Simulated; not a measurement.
Given:

TlBiS$_{2}$:
```yaml
crystal:
  lattice:
    - [2.02654, 1.17002, 7.09793]
    - [-2.02654, 1.17002, 7.09793]
    - [0.00000, -2.34005, 7.09793]
  atoms:
    - { symbol: Tl, position: [0.50000, 0.50000, 0.50000] }
    - { symbol: Bi, position: [0.00000, 0.00000, 0.00000] }
    - { symbol: S, position: [0.26004, 0.26004, 0.26004] }
    - { symbol: S, position: [0.73996, 0.73996, 0.73996] }
```

This is the LDA-relaxed structure.

Task: All from LDA in a plane-wave PAW code, unless another level is named. Give the electronic character.

Result: no gap, with almost no states at the Fermi level (zero-gap or semimetallic).

Task: What about the gap with spin–orbit coupling?

Result: about 0.10 eV on the mesh and path.

Task: Predict the HSE06 gap on the LDA cell.

Result: 0.44 eV (a hybrid on a coarse mesh can open a false gap in a semimetal).

Task: And the formation energy from the elements (no fitted shifts)?

Result: -0.43 eV/atom.

Space group R-3m. A phase with this formula and space group has been measured at room temperature (as given in COD 2209681: Acta Crystallographica Section E 62, i163 (2006)). Symmetry was held in the LDA relaxation; whether a distortion lowers the energy is not shown. The references are hcp Tl, rhombohedral (A7) Bi and orthorhombic (Fddd) S at the same level. Spin–orbit coupling is left out wherever it is not named.

Potentials: the later of the program's two PAW sets.
